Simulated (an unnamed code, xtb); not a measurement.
# Ranking isomers of C5H8+

6 gas-phase structures of C5H8+, found in a search over its isomers (lower ones may exist). Each was relaxed with GFN2-xTB; where two conformers were screened, the lower at r2SCAN-D4/def2-SVP is listed:

A. the doublet with the links of `[CH]1C[CH+]CC1`
B. the doublet with the links of `[CH2+]/C=C\[CH]C`
C. the doublet with the links of `C[C+]=[C]CC`
D. a doublet given by its coordinates
E. the doublet with the links of `[CH2+]/C=C/[CH]C`
F. a doublet given by its coordinates

F (Å):

```yaml
atoms:
  - { symbol: C, position_ang: [-0.6708, 0.8241, 0.0247] }
  - { symbol: C, position_ang: [-0.9493, -0.4732, 0.3497] }
  - { symbol: C, position_ang: [-0.4046, -1.3956, -0.6451] }
  - { symbol: C, position_ang: [0.2853, -0.5302, -1.6901] }
  - { symbol: C, position_ang: [0.0912, 0.9047, -1.2206] }
  - { symbol: H, position_ang: [-0.9624, 1.6897, 0.5958] }
  - { symbol: H, position_ang: [-1.4968, -0.7980, 1.2186] }
  - { symbol: H, position_ang: [0.2664, -2.1321, -0.1775] }
  - { symbol: H, position_ang: [-1.1925, -2.0400, -1.0631] }
  - { symbol: H, position_ang: [-0.1341, -0.6895, -2.6878] }
  - { symbol: H, position_ang: [1.3457, -0.7827, -1.7859] }
  - { symbol: H, position_ang: [1.0380, 1.4460, -1.0717] }
  - { symbol: H, position_ang: [-0.4205, 1.5404, -1.9596] }
```

Close contacts (Å): C1–C2 1.37, C1–C5 1.46, C2–C3 1.46, C3–C4 1.52, C4–C5 1.52, C1–H6 1.08, C2–H7 1.08, C3–H8 1.10, C3–H9 1.10, C4–H10 1.09, C4–H11 1.09, C5–H12 1.10, C5–H13 1.10.

D (Å):

```xyz
13

C    -0.0553    2.3268    0.4858
C    -0.6427    1.1228    1.0184
C    -0.1174   -0.0576    1.5671
C    -1.4383   -0.6665    1.7470
C    -2.0443    0.6451    1.1745
H     0.8601    2.5973    1.0201
H     0.2841    2.1468   -0.5464
H    -0.7668    3.1504    0.4445
H     0.8808   -0.3873    1.7988
H    -1.6132   -1.5809    1.1711
H    -1.6902   -0.9252    2.7811
H    -2.6500    1.2292    1.8676
H    -2.6065    0.5558    0.2438
```

Close contacts (Å): C1–C2 1.44, C2–C3 1.40, C2–C5 1.49, C3–C4 1.47, C4–C5 1.55, C1–H6 1.09, C1–H7 1.10, C1–H8 1.09, C3–H9 1.08, C4–H10 1.09, C4–H11 1.10, C5–H12 1.09, C5–H13 1.09.

Question: Which do you expect lowest at r2SCAN-D4/def2-SVP, and how would the others follow?

Answer: Calculated order at r2SCAN-D4/def2-SVP: F (0.000), E (0.034), B (0.194), D (0.776), A (0.884), C (1.505) eV. Less than 1 kcal/mol parts F and E, so the order within that pair means little. CCSD(T)/def2-SVP after further relaxation puts E lowest instead.

Energies above the lowest of each column, in eV; the last columns are at BLYP-D3(BJ)/def2-SVP geometries and were run for some of them only (a dash: not run or not comparable):

```tsv
structure	GFN2-xTB	HF/STO-3G	r2SCAN-D4/def2-SVP	BLYP-D3(BJ)/def2-SVP	CCSD(T)/def2-SVP
F	0.000	0.000	0.000	0.162	0.055
E	0.977	0.771	0.034	0.000	0.000
B	1.092	0.915	0.194	0.143	0.159
D	0.949	0.842	0.776	–	–
A	1.034	1.046	0.884	–	–
C	1.309	2.168	1.505	–	–
```

CCSD(T)/def2-SVP puts E lowest of those it was run on; GFN2-xTB picks F, HF/STO-3G picks F, r2SCAN-D4/def2-SVP picks F. CCSD(T)/def2-SVP orders those it was run on as E (0.000), F (0.055), B (0.159) eV. Some further structures that were screened fall inside this span and aren't listed. Flexible structures stand in one conformer each, not always the lowest. Frequencies (BLYP-D3(BJ)/def2-SVP) were run for B, E, F alone. Open shells are spin-unrestricted, some with notable spin contamination.

Over these structures GFN2-xTB departs from r2SCAN-D4/def2-SVP by 0.395 eV on average once a common shift is removed. The r2SCAN-D4/def2-SVP energy: about 3.8 s on a shared host (unnamed code, xtb 6.7.1).
